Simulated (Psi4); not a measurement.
# UPBE0/aug-cc-pVDZ run of C2H5Si (SMILES C=C[SiH2]), part 2 of 2

Psi4 1.11.

## 3. The distorted shape: a single-point energy at UPBE0/aug-cc-pVDZ

File job.inp:

```
memory 1600 mb

molecule system {
  0 2
  C     -1.47747859     2.47353433    -1.93169127
  C     -1.38129153     1.37503654     0.34448384
  Si     1.67505324    -1.72626481     1.52614282
  H     -0.20229140     1.93439547    -3.44725162
  H     -2.83883729     3.94411920    -2.37350924
  H     -2.70221009     2.01811034     1.78558899
  H      2.89411556    -2.91792611    -0.70883627
  H      0.68030140    -3.63054183     3.33612250
  units bohr
  symmetry c1
  no_reorient
  no_com
}

set basis aug-cc-pVDZ
set reference uks
set puream true
set e_convergence 1e-09
set d_convergence 1e-08
set scf_type pk
set dft_radial_points 99
set dft_spherical_points 590
set maxiter 200

e_tot, wfn = energy("pbe0", return_wfn=True)
oeprop(wfn, "MULLIKEN_CHARGES", "MAYER_INDICES", "QUADRUPOLE", title="PBE0")
```

Started as:

```
psi4 -i job.inp -o job.out -n 1
```

job.out:

```text
Psi4 1.11 release

   => Loading Basis Set <=

    Name: AUG-CC-PVDZ
    Role: ORBITAL
    Keyword: BASIS

         ---------------------------------------------------------
                                   SCF
                              UKS Reference
                        1 Threads,   1525 MiB Core
         ---------------------------------------------------------

  ==> Geometry <==

    Molecular point group: c1
    Full point group: C1

    Geometry (in Bohr), charge = 0, multiplicity = 2:

       Center              X                  Y                   Z               Mass
    ------------   -----------------  -----------------  -----------------  -----------------
         C           -1.477478590000     2.473534330000    -1.931691270000    12.000000000000
         C           -1.381291530000     1.375036540000     0.344483840000    12.000000000000
         SI           1.675053240000    -1.726264810000     1.526142820000    27.976926534650
         H           -0.202291400000     1.934395470000    -3.447251620000     1.007825032230
         H           -2.838837290000     3.944119200000    -2.373509240000     1.007825032230
         H           -2.702210090000     2.018110340000     1.785588990000     1.007825032230
         H            2.894115560000    -2.917926110000    -0.708836270000     1.007825032230
         H            0.680301400000    -3.630541830000     3.336122500000     1.007825032230

  Running in c1 symmetry.

  Rotational constants: A =      1.13452  B =      0.12725  C =      0.11675 [cm^-1]
  Rotational constants: A =  34011.95375  B =   3814.93496  C =   3500.22643 [MHz]
  Nuclear repulsion =   80.911530698579199

  Charge       = 0
  Multiplicity = 2
  Electrons    = 31
  Nalpha       = 16
  Nbeta        = 15

  ==> Algorithm <==

  SCF Algorithm Type is PK.
  DIIS enabled.
  MOM disabled.
  Fractional occupation disabled.
  Guess Type is SAD.
  Energy threshold   = 1.00e-09
  Density threshold  = 1.00e-08
  Integral threshold = 1.00e-12

  ==> Primary Basis <==

  Basis Set: AUG-CC-PVDZ
    Blend: AUG-CC-PVDZ
    Number of shells: 54
    Number of basis functions: 118
    Number of Cartesian functions: 124
    Spherical Harmonics?: true
    Max angular momentum: 2

  ==> DFT Potential <==

   => LibXC <=

    Version 7.1.2

   => Composite Functional: PBE0 <=

    PBE0 Hyb-GGA Exchange-Correlation Functional

    Deriv               =              1
    GGA                 =           TRUE
    Meta                =          FALSE

    Exchange Hybrid     =           TRUE
    MP2 Hybrid          =          FALSE

   => Exchange Functionals <=

    0.7500   Perdew, Burke & Ernzerhof

   => Exact (HF) Exchange <=

    0.2500               HF

   => Correlation Functionals <=

    1.0000   Perdew, Burke & Ernzerhof

   => LibXC Density Thresholds  <==

    XC_HYB_GGA_XC_PBEH:  1.00E-15

   => Molecular Quadrature <=

    Radial Scheme          =       TREUTLER
    Pruning Scheme         =           NONE
    Nuclear Scheme         =       TREUTLER

    Blocking Scheme        =         OCTREE
    BS radius alpha        =              1
    Pruning alpha          =              1
    Radial Points          =             99
    Spherical Points       =            590
    Total Points           =         449865
    Total Blocks           =           3222
    Max Points             =            256
    Max Functions          =            118
    Weights Tolerance      =       1.00E-15

  ==> Integral Setup <==

  Using in-core PK algorithm.
   Calculation information:
      Number of atoms:                   8
      Number of AO shells:              54
      Number of primitives:            138
      Number of atomic orbitals:       124
      Number of basis functions:       118

      Integral cutoff                 1.00e-12
      Number of threads:                 1

  Performing in-core PK
  Using 49301462 doubles for integral storage.
  We computed 1092790 shell quartets total.
  Whereas there are 1103355 unique shell quartets.

  ==> DiskJK: Disk-Based J/K Matrices <==

    J tasked:                  Yes
    K tasked:                  Yes
    wK tasked:                  No
    Memory [MiB]:             1029
    Schwarz Cutoff:          1E-12

  Cached 7.7% of DFT collocation blocks in 0.111 [GiB].

  Minimum eigenvalue in the overlap matrix is 7.9297738630E-05.
  Reciprocal condition number of the overlap matrix is 8.3048396103E-06.
    Using symmetric orthogonalization.

  ==> Pre-Iterations <==

  SCF Guess: Superposition of Atomic Densities via on-the-fly atomic UHF (no occupation information).

   -------------------------
    Irrep   Nso     Nmo
   -------------------------
     A        118     118
   -------------------------
    Total     118     118
   -------------------------

  ==> Iterations <==

                        Total Energy        Delta E     RMS |[F,P]|

   @UKS iter SAD:  -367.45960355952610   -3.67460e+02   0.00000e+00
   @UKS iter   1:  -367.89919373648206   -4.39590e-01   7.09829e-03 ADIIS/DIIS
   @UKS iter   2:  -365.61653978957128    2.28265e+00   1.36554e-02 ADIIS/DIIS
   @UKS iter   3:  -368.32774801277003   -2.71121e+00   1.50861e-03 ADIIS/DIIS
   @UKS iter   4:  -368.35427495226844   -2.65269e-02   1.19930e-03 ADIIS/DIIS
   @UKS iter   5:  -368.36427369348195   -9.99874e-03   5.67912e-04 ADIIS/DIIS
   @UKS iter   6:  -368.36697064034342   -2.69695e-03   7.61023e-05 DIIS
   @UKS iter   7:  -368.36706422095654   -9.35806e-05   2.69778e-05 DIIS
   @UKS iter   8:  -368.36707833404722   -1.41131e-05   6.93959e-06 DIIS
   @UKS iter   9:  -368.36707955243492   -1.21839e-06   2.38785e-06 DIIS
   @UKS iter  10:  -368.36707974749322   -1.95058e-07   9.61109e-07 DIIS
   @UKS iter  11:  -368.36707977356571   -2.60725e-08   3.88360e-07 DIIS
   @UKS iter  12:  -368.36707977767759   -4.11188e-09   1.46197e-07 DIIS
   @UKS iter  13:  -368.36707977860976   -9.32175e-10   5.25928e-08 DIIS
   @UKS iter  14:  -368.36707977878979   -1.80023e-10   1.94864e-08 DIIS
   @UKS iter  15:  -368.36707977881048   -2.06910e-11   6.96914e-09 DIIS
  Energy and wave function converged.

  ==> Post-Iterations <==

   Electrons on quadrature grid:
      Nalpha   =   16.0000005668 ; deviation = 5.668e-07
      Nbeta    =   15.0000002220 ; deviation = 2.220e-07
      Ntotal   =   31.0000007888 ; deviation = 7.888e-07

   @Spin Contamination Metric:   3.341493290E-03
   @S^2 Expected:                7.500000000E-01
   @S^2 Observed:                7.533414933E-01
   @S   Expected:                5.000000000E-01
   @S   Observed:                5.000000000E-01

    Orbital Energies [Eh]
    ---------------------

    Alpha Occupied:

       1A    -66.302988     2A    -10.261678     3A    -10.239049
       4A     -5.366459     5A     -3.704379     6A     -3.699179
       7A     -3.698169     8A     -0.780392     9A     -0.583587
      10A     -0.541389    11A     -0.464730    12A     -0.412060
      13A     -0.376421    14A     -0.306751    15A     -0.290503
      16A     -0.227210

    Alpha Virtual:

      17A     -0.029496    18A     -0.004499    19A      0.001331
      20A      0.017540    21A      0.020894    22A      0.035093
      23A      0.036149    24A      0.045692    25A      0.049291
      26A      0.058601    27A      0.070379    28A      0.083036
      29A      0.087965    30A      0.104712    31A      0.112422
      32A      0.123037    33A      0.127788    34A      0.131401
      35A      0.138784    36A      0.149919    37A      0.157860
      38A      0.162039    39A      0.180687    40A      0.211285
      41A      0.222093    42A      0.238527    43A      0.253983
      44A      0.284976    45A      0.293686    46A      0.305807
      47A      0.317355    48A      0.318660    49A      0.327599
      50A      0.338017    51A      0.347792    52A      0.362005
      53A      0.385482    54A      0.401235    55A      0.409887
      56A      0.431358    57A      0.446528    58A      0.450349
      59A      0.453301    60A      0.473902    61A      0.489865
      62A      0.491071    63A      0.509681    64A      0.522584
      65A      0.534537    66A      0.543962    67A      0.549083
      68A      0.549850    69A      0.579601    70A      0.585401
      71A      0.588696    72A      0.616500    73A      0.648295
      74A      0.654536    75A      0.697877    76A      0.706541
      77A      0.723257    78A      0.738687    79A      0.775824
      80A      0.805706    81A      0.827843    82A      0.894628
      83A      0.962872    84A      0.998941    85A      1.008535
      86A      1.086920    87A      1.143366    88A      1.193670
      89A      1.284900    90A      1.334946    91A      1.344045
      92A      1.359581    93A      1.476658    94A      1.526518
      95A      1.568868    96A      1.618099    97A      1.650986
      98A      1.687018    99A      1.701363   100A      1.732462
     101A      1.736724   102A      1.778540   103A      1.818671
     104A      1.831845   105A      1.864584   106A      1.889624
     107A      1.899802   108A      1.915446   109A      2.031574
     110A      2.058607   111A      2.128701   112A      2.145528
     113A      2.259695   114A      2.392834   115A      2.461153
     116A      2.530038   117A      2.830803   118A      3.006995

    Beta Occupied:

       1A    -66.299704     2A    -10.261311     3A    -10.238258
       4A     -5.361939     5A     -3.696775     6A     -3.695564
       7A     -3.693123     8A     -0.778520     9A     -0.580484
      10A     -0.519589    11A     -0.463036    12A     -0.410648
      13A     -0.368748    14A     -0.296055    15A     -0.286915

    Beta Virtual:

      16A     -0.096938    17A     -0.016880    18A      0.002345
      19A      0.004942    20A      0.020843    21A      0.022958
      22A      0.046474    23A      0.048474    24A      0.049873
      25A      0.059824    26A      0.062874    27A      0.084062
      28A      0.087539    29A      0.092002    30A      0.110794
      31A      0.117760    32A      0.125744    33A      0.133643
      34A      0.135140    35A      0.147534    36A      0.156670
      37A      0.165956    38A      0.174319    39A      0.185030
      40A      0.220627    41A      0.226060    42A      0.246330
      43A      0.261988    44A      0.295945    45A      0.308839
      46A      0.311034    47A      0.320892    48A      0.324220
      49A      0.333025    50A      0.342980    51A      0.349745
      52A      0.371540    53A      0.389251    54A      0.409046
      55A      0.414711    56A      0.439242    57A      0.452444
      58A      0.456562    59A      0.466545    60A      0.488372
      61A      0.494306    62A      0.499477    63A      0.518108
      64A      0.530105    65A      0.539729    66A      0.551502
      67A      0.554736    68A      0.563990    69A      0.587497
      70A      0.590098    71A      0.593332    72A      0.627388
      73A      0.654145    74A      0.668708    75A      0.703248
      76A      0.711787    77A      0.733672    78A      0.747050
      79A      0.792628    80A      0.811897    81A      0.835219
      82A      0.896701    83A      0.965900    84A      1.003983
      85A      1.012527    86A      1.089553    87A      1.151597
      88A      1.198835    89A      1.286754    90A      1.336713
      91A      1.345473    92A      1.361098    93A      1.478916
      94A      1.527180    95A      1.570653    96A      1.623406
      97A      1.653312    98A      1.691367    99A      1.702859
     100A      1.736364   101A      1.739808   102A      1.780152
     103A      1.823170   104A      1.834007   105A      1.865457
     106A      1.891750   107A      1.904184   108A      1.918423
     109A      2.036003   110A      2.064023   111A      2.129793
     112A      2.147360   113A      2.261019   114A      2.393658
     115A      2.462014   116A      2.530667   117A      2.831907
     118A      3.008063

    Final Occupation by Irrep:
              A
    DOCC [    15 ]
    SOCC [     1 ]
    NA   [    16 ]
    NB   [    15 ]

  @UKS Final Energy:  -368.36707977881048

   => Energetics <=

    Nuclear Repulsion Energy =             80.9115306985791989
    One-Electron Energy =                -666.4804844325356044
    Two-Electron Energy =                 242.3419633795083143
    DFT Exchange-Correlation Energy =     -25.1400894243623760
    Empirical Dispersion Energy =           0.0000000000000000
    VV10 Nonlocal Energy =                  0.0000000000000000
    Total Energy =                       -368.3670797788104210

  UHF NO Occupations:
  HONO-2 :   14  A 1.9997260
  HONO-1 :   15  A 1.9989462
  HONO-0 :   16  A 1.0000000
  LUNO+0 :   17  A 0.0010538
  LUNO+1 :   18  A 0.0002740
  LUNO+2 :   19  A 0.0001810
  LUNO+3 :   20  A 0.0001542

Computation Completed

Properties will be evaluated at   0.000000,   0.000000,   0.000000 [a0]

Properties computed using the SCF density matrix

 Multipole Moments:

 ------------------------------------------------------------------------------------
     Multipole            Electronic (a.u.)      Nuclear  (a.u.)        Total (a.u.)
 ------------------------------------------------------------------------------------

 L = 1.  Multiply by 2.5417464519 to convert [e a0] to [Debye]
 Dipole X            :         -4.1225423            4.1292028            0.0066605
 Dipole Y            :         -0.3191911            0.2718750           -0.0473162
 Dipole Z            :        -10.4510682           10.4348693           -0.0161989
 Magnitude           :                                                    0.0504538

 ------------------------------------------------------------------------------------

	total time  =         59 seconds =       0.98 minutes

Properties will be evaluated at   0.000000,   0.000000,   0.000000 [a0]

Properties computed using the PBE0 density matrix

 Multipole Moments:

 ------------------------------------------------------------------------------------
     Multipole            Electronic (a.u.)      Nuclear  (a.u.)        Total (a.u.)
 ------------------------------------------------------------------------------------

 L = 1.  Multiply by 2.5417464519 to convert [e a0] to [Debye]
 Dipole X            :         -4.1225423            4.1292028            0.0066605
 Dipole Y            :         -0.3191911            0.2718750           -0.0473162
 Dipole Z            :        -10.4510682           10.4348693           -0.0161989
 Magnitude           :                                                    0.0504538

 L = 2.  Multiply by 1.3450342976 to convert [e a0^2] to [Debye ang]
 Quadrupole XX       :       -108.6854806           88.0672759          -20.6182047
 Quadrupole XY       :        100.0786367         -101.7617789           -1.6831422
 Quadrupole XZ       :        -53.4419024           52.8868200           -0.5550824
 Quadrupole YY       :       -155.3853505          134.8403063          -20.5450442
 Quadrupole YZ       :         84.3274656          -85.1797700           -0.8523044
 Quadrupole ZZ       :       -107.9139191           88.0457484          -19.8681706
 Traceless XX        :         15.3094361          -15.5838344           -0.2743982
 Traceless YY        :        -31.3904338           31.1891961           -0.2012377
 Traceless ZZ        :         16.0809976          -15.6053618            0.4756359

 ------------------------------------------------------------------------------------
  Mulliken Charges: (a.u.)
   Center  Symbol    Alpha    Beta     Spin     Total
       1     C     2.69811  2.63956  0.05855  0.66233
       2     C     2.87915  2.89885 -0.01970  0.22200
       3    SI     7.48781  6.55709  0.93073 -0.04490
       4     H     0.67460  0.68141 -0.00681 -0.35601
       5     H     0.66836  0.66808  0.00028 -0.33643
       6     H     0.73302  0.73414 -0.00112 -0.46716
       7     H     0.42998  0.41121  0.01877  0.15881
       8     H     0.42898  0.40966  0.01931  0.16136

   Total alpha = 16.00000, Total beta = 15.00000, Total charge =  0.00000

  Mayer Bond Indices:

  Total Bond Index:
  Irrep: 1 Size: 8 x 8

                 1                   2                   3                   4                   5

    1     0.00000000000000     1.79118096680616     0.01005516113915     0.92255307206485     0.84197813575736
    2     1.79118096680616     0.00000000000000     0.82283223318535    -0.04222610851506    -0.03684384527377
    3     0.01005516113915     0.82283223318535     0.00000000000000    -0.01243329737644     0.02977019123625
    4     0.92255307206485    -0.04222610851506    -0.01243329737644     0.00000000000000    -0.21501487701240
    5     0.84197813575736    -0.03684384527377     0.02977019123625    -0.21501487701240     0.00000000000000
    6    -0.01900326455786     0.87225354503955    -0.03441907046025     0.02578615908179    -0.03874435933315
    7     0.01334093648268     0.00812242480239     0.91902233118355     0.00758064796847     0.00080449298554
    8    -0.00813475898770     0.03174696824255     0.91372944413607    -0.00084540603772     0.00210539340122

                 6                   7                   8

    1    -0.01900326455786     0.01334093648268    -0.00813475898770
    2     0.87225354503955     0.00812242480239     0.03174696824255
    3    -0.03441907046025     0.91902233118355     0.91372944413607
    4     0.02578615908179     0.00758064796847    -0.00084540603772
    5    -0.03874435933315     0.00080449298554     0.00210539340122
    6     0.00000000000000    -0.00283080461510     0.00485631394790
    7    -0.00283080461510     0.00000000000000     0.02684287319981
    8     0.00485631394790     0.02684287319981     0.00000000000000

  Alpha Contribution:
  Irrep: 1 Size: 8 x 8

                 1                   2                   3                   4                   5

    1     0.00000000000000     0.89846184172402     0.00248706088346     0.46235069731628     0.42319282475121
    2     0.89846184172402     0.00000000000000     0.41836175896733    -0.02371645959137    -0.01927286092429
    3     0.00248706088346     0.41836175896733     0.00000000000000    -0.00663567323182     0.01573168058172
    4     0.46235069731628    -0.02371645959137    -0.00663567323182     0.00000000000000    -0.10803409585011
    5     0.42319282475121    -0.01927286092429     0.01573168058172    -0.10803409585011     0.00000000000000
    6    -0.00902420924389     0.43105988981627    -0.01602474213290     0.01309476280343    -0.01960871690943
    7     0.00555340166859     0.00167474314876     0.46965014679712     0.00345252540976     0.00014339097266
    8    -0.00396245140913     0.01333473564326     0.46585387739436    -0.00033740554594     0.00077824150153

                 6                   7                   8

    1    -0.00902420924389     0.00555340166859    -0.00396245140913
    2     0.43105988981627     0.00167474314876     0.01333473564326
    3    -0.01602474213290     0.46965014679712     0.46585387739436
    4     0.01309476280343     0.00345252540976    -0.00033740554594
    5    -0.01960871690943     0.00014339097266     0.00077824150153
    6     0.00000000000000    -0.00161718139107     0.00215211243245
    7    -0.00161718139107     0.00000000000000     0.01282363641051
    8     0.00215211243245     0.01282363641051     0.00000000000000

  Beta Contribution:
  Irrep: 1 Size: 8 x 8

                 1                   2                   3                   4                   5

    1     0.00000000000000     0.89271912508215     0.00756810025569     0.46020237474857     0.41878531100615
    2     0.89271912508215     0.00000000000000     0.40447047421802    -0.01850964892369    -0.01757098434949
    3     0.00756810025569     0.40447047421802     0.00000000000000    -0.00579762414462     0.01403851065453
    4     0.46020237474857    -0.01850964892369    -0.00579762414462     0.00000000000000    -0.10698078116229
    5     0.41878531100615    -0.01757098434949     0.01403851065453    -0.10698078116229     0.00000000000000
    6    -0.00997905531397     0.44119365522328    -0.01839432832735     0.01269139627835    -0.01913564242373
    7     0.00778753481409     0.00644768165362     0.44937218438643     0.00412812255871     0.00066110201288
    8    -0.00417230757858     0.01841223259928     0.44787556674171    -0.00050800049178     0.00132715189969

                 6                   7                   8

    1    -0.00997905531397     0.00778753481409    -0.00417230757858
    2     0.44119365522328     0.00644768165362     0.01841223259928
    3    -0.01839432832735     0.44937218438643     0.44787556674171
    4     0.01269139627835     0.00412812255871    -0.00050800049178
    5    -0.01913564242373     0.00066110201288     0.00132715189969
    6     0.00000000000000    -0.00121362322403     0.00270420151544
    7    -0.00121362322403     0.00000000000000     0.01401923678930
    8     0.00270420151544     0.01401923678930     0.00000000000000

  Atomic Valences:

 #  #
 Irrep: 1
      1:    3.551970248704639
      2:    3.447066184287170
      3:    2.648556993043683
      4:    0.685400190173484
      5:    0.584055131761048
      6:    0.807898519102874
      7:    0.972882902007338
      8:    0.970300827902123

    Psi4 run time: 0:00:58.79
```

Wall time 60 s (1 thread of AMD EPYC 9R45 (Zen 5), shared host); peak memory 0.82 GiB.

## 4. Results

What follows sums up all 2 parts.

At UPBE0/aug-cc-pVDZ:

| quantity | value |
| --- | --- |
| first shape: total energy | -368.41563 Eh |
| first shape: dipole moment | 0.71 D |
| first shape: HOMO energy (highest over α and β) | -5.76 eV |
| first shape: LUMO energy (lowest over α and β) | -2.39 eV |
| first shape: ⟨S²⟩ | 0.763 |
| first shape: largest force on an atom | 0.323 eV/Å |
| distorted shape: total energy | -368.36708 Eh |
| distorted shape: dipole moment | 0.13 D |
| distorted shape: HOMO energy (highest over α and β) | -6.18 eV |
| distorted shape: LUMO energy (lowest over α and β) | -2.64 eV |
| distorted shape: ⟨S²⟩ | 0.753 |
| energy change with the C2–Si3 bond stretched from 1.837 to 2.388 Å | 1.321 eV |

In words: With the C2–Si3 bond stretched from 1.837 to 2.388 Å the energy rises by 1.32 eV (30 kcal/mol). The first shape isn't relaxed at this level, so the change isn't measured from a minimum. The largest force (first shape) is 0.32 eV/Å: the shape isn't a stationary point for this species at this level. Mulliken charges (distorted shape) run from -0.47 on H6 to +0.66 on C1; in a basis this large or diffuse they mean little.
